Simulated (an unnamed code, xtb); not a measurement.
Molecule: CN (charge 0, doublet). 
Coordinates optimised at B3LYP-D3(BJ)/def2-TZVP (unnamed code):
SMILES: [N+]#[C-]
```xyz
2

C      0.0000     0.0000    -0.6258
N      0.0000     0.0000     0.5364
```
Charge 0, spin multiplicity 2.

Harmonic wavenumbers from GFN2-xTB (xtb, at its own minimum), cm⁻¹: 2371.

Task: Give the harmonic wavenumbers at B3LYP-D3(BJ)/def2-TZVP (unnamed code, finite differences of forces, unscaled).

Result: 2154 cm⁻¹. Zero-point energy 3.1 kcal/mol.

Task: From these and the geometry, give the ideal-gas thermochemistry at 298.15 K and 1 atm (rigid rotor, harmonic oscillator).

Result: Point group C∞v, rotational symmetry number 1. Rotational constants 57.86, 57.86 GHz. S(trans) 35.70, S(rot) 11.28, S(vib) 0.00, S(elec, spin only) 1.38, S 48.4 cal/(mol K). H(298) - H(0) 2.07 kcal/mol; G - E(el) -9.3 kcal/mol.
